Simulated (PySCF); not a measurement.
[C4]+, quartet: molecular constants

Computed with PySCF, UPBE0, basis C def2-TZVP (no relativity, density fitting).

The structure is a minimum.

Z-matrix (Å, degrees; charge 1 multiplicity 4):
```
C
C  1 1.5106
C  1 1.3780 2 56.76
C  1 1.3780 2 56.76 3 180.00
```

| Item | Value |
| --- | --- |
| Point group | D2h |
| Bond lengths | C–C 1.378 Å (×4), C–C 1.511 Å |
| Bond angles | C–C–C 56.8° (×4), C–C–C 66.5° (×2), C–C–C 113.5° (×2) |
| Dipole moment about the centre of mass | 0.00 D |
| Principal polarisabilities | 17.4, 28.3, 38.3 bohr³ |
| Highest occupied level (α) | -15.49 eV |
| Rotational symmetry number | 4 |
| Zero-point energy | 37.1 kJ/mol |
| Rotational constants | 1.231, 0.5287, 0.3699 cm⁻¹ |
| Enthalpy at 298.15 K above 0 K | 10.81 kJ/mol |
| Entropy at 298.15 K and 1 bar (electronic part: spin only) | 250.6 J/(mol K) |
| Heat capacity Cp at 298.15 K | 44.7 J/(mol K) |
| Principal quadrupole moments (Buckingham, traceless) about the centre of mass | -2.53, -0.81, 3.34 D Å |
| Lowest empty level (β) | -12.26 eV |
| Spin squared ⟨S²⟩ | 3.780 |

Harmonic modes (masses in u: C 12.000):
```
symmetry  ω (cm⁻¹)  IR (km/mol)  μ (u)
     b3u       591          0.5  12.00
     b2u       866         33.3  12.00
      ag       911          0.0  12.00
     b3g       923          0.0  12.00
     b1u      1426         58.9  12.00
      ag      1481          0.0  12.00
```

In D2h the vibrations span b3u + b2u + 2ag + b3g + b1u. The ag, b3g modes carry no infrared intensity, as symmetry demands. With a centre of inversion only u modes can be infrared active and only g modes Raman active.

Charges (e):
| atom | Mulliken | Löwdin | polar tensor | spin (Mulliken) | Mayer order to C1 |
| --- | --- | --- | --- | --- | --- |
| C1 | 0.27 | 0.23 | 0.01 | 0.13 | – |
| C2 | 0.27 | 0.23 | 0.01 | 0.13 | 0.90 |
| C3,4 | 0.23 | 0.27 | 0.49 | 1.37 | 1.29 |
Other Mayer orders above 0.3: C–C 1.29 (×2).

Mulliken populations on C1: s 3.36, p 2.23, d 0.13, f 0.01.

Outer orbital energies (eV). α occupied: -29.55, -24.42, -21.52, -20.98, -20.72, -17.93, -16.95, -15.49; empty: -10.13, -9.04, -6.97, -2.63. β occupied: -28.06, -23.69, -20.25, -20.10, -17.82; empty: -12.26, -11.38, -10.20, -10.00.

This need not be the most stable arrangement of these atoms. At this level a doublet minimum of Cs symmetry lies 5 kJ/mol below this structure.

The final relaxation and frequency run took 31 s on 4 threads of a shared Arm Neoverse V2 host, with 124 basis functions and 10 gradients; the process peaked at 1.3 GiB.
